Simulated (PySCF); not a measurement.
Highest orbital energy against ionisation energy along the halogens

Calculated with PySCF 2.14, no spin-orbit coupling. Each cell gives −ε(HOMO) / ΔSCF in eV; NIST values include spin-orbit coupling, (s) semi-empirical, (t) theoretical.

| species | UHF | LDA | PBE | PBE0 | r2SCAN | NIST (lowest levels) |
| --- | --- | --- | --- | --- | --- | --- |
| F (ANO-RCC-VTZP, spin-free X2C) | 18.471 / 15.659 | 10.366 / 17.915 | 10.303 / 17.627 | 12.545 / 17.422 | 10.765 / 17.521 | 17.423 |
| Cl (ANO-RCC-VTZP, spin-free X2C) | 13.061 / 11.748 | 8.209 / 13.176 | 8.123 / 12.952 | 9.587 / 12.936 | 8.444 / 12.985 | 12.968 |
| Br (ANO-RCC-VTZP, spin-free X2C) | 11.777 / 10.717 | 7.581 / 12.075 | 7.443 / 11.791 | 8.755 / 11.797 | 7.760 / 11.853 | 11.814 |
| I (ANO-RCC-VTZP, spin-free X2C) | 10.427 / 9.556 | 6.913 / 10.825 | 6.765 / 10.540 | 7.910 / 10.561 | 7.032 / 10.559 | 10.451 |
| At (ANO-RCC-VTZP, spin-free X2C) | 9.802 / 9.001 | 6.574 / 10.296 | 6.381 / 9.975 | 7.458 / 9.986 | 6.643 / 9.952 | 9.318 |

Question: How far is −ε(HOMO) from ΔSCF on average for each method, and why?

Answer: UHF 1.37 eV; LDA -4.93 eV; PBE -4.77 eV; PBE0 -3.29 eV; r2SCAN -4.45 eV. Hartree-Fock orbital energies lack relaxation and so exceed the ΔSCF value; semilocal functionals have convex E(N) from self-interaction, so their HOMO lies far too high; exact exchange moves hybrids part of the way back.

Timing: 5 of the runs behind this (PySCF) needed 0.15 to 1.4 s of wall time each (median 0.23 s), on one thread of Arm Neoverse N1. The hosts were shared, so the times are rough. Work shared with other runs, such as the integrals, isn't counted.
